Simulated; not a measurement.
## GeTe (R3m, No. 160, 2 atoms in the cell): properties by level of theory

| level (code) | equilibrium lattice constant a (Å) | lattice parameter c (Å) | cohesive energy (eV/atom) |
|---|---|---|---|
| LDA | 4.131 | 10.372 | 4.02 |
| PBE | 4.227 | 10.921 | 3.16 |
| PBE-D3(BJ) | 4.219 | 11.059 | 3.55 |
| HSE06 | 4.179 | 10.948 | 3.02 |
| PBE0 | 4.174 | 11.082 | 3.00 |

Caveats: a distance lies near a switch of the dispersion term, which can move the cell (PBE-D3(BJ)); the relaxation could not lower the start's symmetry, so the cell can be a saddle point above a distorted one (LDA, PBE, PBE-D3(BJ), HSE06, PBE0). The program's density-functional and Hartree–Fock values are scalar-relativistic unless marked +SOC, with PAW data made under PBE.

Free atoms are spin-polarised, in the lowest state found; at levels without +SOC their spin–orbit coupling is left out.

The program is an electronic-structure code.
